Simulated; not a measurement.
## Reading a saddle point

A first-order saddle point of CH7AlSi, singlet, PBE0-D4/def2-TZVP, with one imaginary mode of 285i cm⁻¹:

```
10
angstrom
Al -0.4030 -0.7084 -0.5134
Si 0.7696 1.3118 -1.2453
H 0.5153 0.6408 0.3263
C -0.8699 -1.5206 1.2186
H -0.1896 2.4088 -0.9318
H 2.1660 1.5938 -0.8008
H 0.8810 1.2912 -2.7446
H -1.4418 -0.8156 1.8287
H 0.0358 -1.7748 1.7768
H -1.4631 -2.4269 1.0855
```

Basis: def2-TZVPP and def2-QZVPP; cores frozen in the correlated methods. Extrapolation: Hartree–Fock as exp(−7.88 √X), correlation as X^−2.97.

Task: Which contacts change along the imaginary mode, and what lies on either side? (Judge from chemistry; the calculation decides.)

Result: The calculation gives: The step is CH₇AlSi ([CH3][AlH][SiH3]) → CH₃Al ([CH3][Al]) + SiH₄, with the molecules in contact on both sides. Shortening one way: Si2–H3; lengthening the same way: Al1–Si2, Al1–H3.
```
   pair  one side (Å)  saddle (Å)  other side (Å)
 Si2–H3          3.51        1.73            1.49
Al1–Si2          2.46        2.45            3.36
 Al1–H3          1.59        1.84            2.83
```

Task: Which side is lower, and how far does the saddle lie above each? (To be estimated.)

Result: Computed: The side with Al1–Si2, Al1–H3 short is lower by 103.8 kJ/mol; the saddle lies 189.2 kJ/mol above it and 85.4 kJ/mol above the other (CCSD(T) at an estimated basis limit (MP2 extrapolated from triple and quadruple zeta, plus CCSD(T) − MP2 in triple zeta); electronic energies).

T1 diagnostic: at most 0.015. The restricted Hartree–Fock reference is unstable towards an unrestricted one at one or more of these structures.

Losses and insertions of silylenes and their heavier kin drive the gas-phase chemistry of silicon and germanium vapour deposition.

Labels in which every atom is bracketed show which atoms are joined, not bond orders.

For scale, one of the runs: CCSD(T)/def2-TZVPP, 213 basis functions, launched by `dft run in.yaml --threads 2 --pin off --events-out ev --progress --plain --max-ram 4352MiB`. The run took 49 s on 2 CPU threads of an Intel Xeon Platinum 8488C (shared host), with 2.7 GiB of host memory at its peak.
